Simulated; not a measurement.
Input (B2GP-PLYP/def2-TZVPD):

Input:
```yaml
crystal:
  periodic: [false, false, false]
  atoms:
    - {symbol: C, position_ang: [0.00728032, 0.00031015, 0.17491065]}
    - {symbol: H, position_ang: [-0.01040746, 0.86106198, -0.52673636]}
    - {symbol: H, position_ang: [-0.03327446, -0.86292291, -0.52272756]}
basis:
  gaussian:
    orbitals: def2-TZVPD
hamiltonian:
  xc: {name: B2GP-PLYP}
magnetization: {spin_polarized: false}
correlation: {electrons: outside_noble_gas}
```

Output:

```
Functional definition: B2GP-PLYP
integrals: 0.01 GiB planned
383 factors; integrals over basis functions are off by at most 9.1e-4 eV
mean field: 0.09 GiB planned
mean field evaluation 1: about -1062.0226 eV, gradient 1.1e1 eV
mean field evaluation 2: about -1062.0223 eV, gradient 1.1e1 eV
mean field evaluation 4: about -1062.3526 eV, gradient 7.2e-1 eV
mean field evaluation 8: about -1062.3552 eV, gradient 2.8e-3 eV
mean field -1062.35519902 eV, -39.0408334736 hartree, gradient 4.4e-6 eV, S^2 0.000000; 0 other end points of the search recorded, 0 dependent functions left out; unrestricted orbitals would lower it
1 core orbitals not correlated
reference -1062.35527933 eV, -39.0408364251 hartree; 3, 3 occupied and 51, 51 virtual orbitals, 383 factors
second order -4.21600116 eV of doubles, -0.00000000 eV of singles
Total energy: -1063.87303975 eV, -39.0966130917 hartree
```
